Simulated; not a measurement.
**A rate constant, worked out**

An elementary step of CH₃NOS, closed shell (CH₃NOS ([NH2][C]([OH])[S]) → CH₃NOS ([NH2][C]([O])[SH]); H–O broken or loosened, H–S formed or tightened). The start structure is the reactant molecule, and the electronic barrier above it is 1.239 eV by CCSD(T) at an estimated basis limit (MP2 extrapolated from triple and quadruple zeta, plus CCSD(T) − MP2 in triple zeta). Computed with an electronic-structure code (basis: def2-TZVPP and def2-QZVPP); correlated methods freeze the cores. Extrapolation: Hartree–Fock as exp(−7.88 √X), correlation as X^−2.97. Harmonic wavenumbers at PBE0-D4/def2-TZVP, in cm⁻¹:

Start: 280, 401, 474, 520, 627, 665, 800, 1046, 1197, 1391, 1504, 1647, 3623, 3768, 3794.

Saddle: 1643i, 317, 387, 536, 626, 645, 752, 886, 1088, 1403, 1582, 1654, 1887, 3629, 3764.

**Question.** Work out the transition-state-theory rate constant at 800 K from these numbers alone (harmonic vibrations; rotation, path degeneracy and anharmonicity left out), and the Wigner tunnelling factor. Use 1 cm⁻¹ = 1.2398 × 10⁻⁴ eV and k_B = 8.617 × 10⁻⁵ eV/K.

**Answer.** Zero-point energies, half the sums: start 21737/2 cm⁻¹ = 1.3475 eV; saddle, real modes only, 19156/2 cm⁻¹ = 1.1875 eV.
Barrier with zero-point energy: 1.239 + 1.1875 − 1.3475 = 1.0790 eV.
k_BT = 0.06894 eV, so the barrier is 15.65 k_BT.
Vibrational partition functions from the zero-point level, ln q = −Σ ln(1 − exp(−hν/k_BT)): start 4.170, saddle 3.684.
k = (k_BT/h) exp(ln q‡ − ln q) exp(−E0/k_BT), with log₁₀(k_BT/h in s⁻¹) = 13.22: log₁₀ k = 13.22 + (-0.486 − 15.65)/2.3026 = 6.21, so k ≈ 2 × 10^(6) s⁻¹.
Wigner factor: 1 + (hν‡/k_BT)²/24 = 1 + (2.95)²/24 = 1.36. A change of 1 kcal/mol (0.043 eV) in the barrier would change k by a factor of 1.9 at this temperature.

No T1 diagnostic of these runs exceeds 0.018.

Labels in which every atom is bracketed show which atoms are joined, not bond orders.

For scale, one of the runs: CCSD(T)/def2-TZVPP, 177 basis functions, launched by `dft run in.yaml --threads 2 --pin off --events-out ev --progress --plain --max-ram 4352MiB`. Hardware: 2 CPU threads of an Intel Xeon 6975P-C, shared host. Wall time 18 s; peak host memory 1.8 GiB.
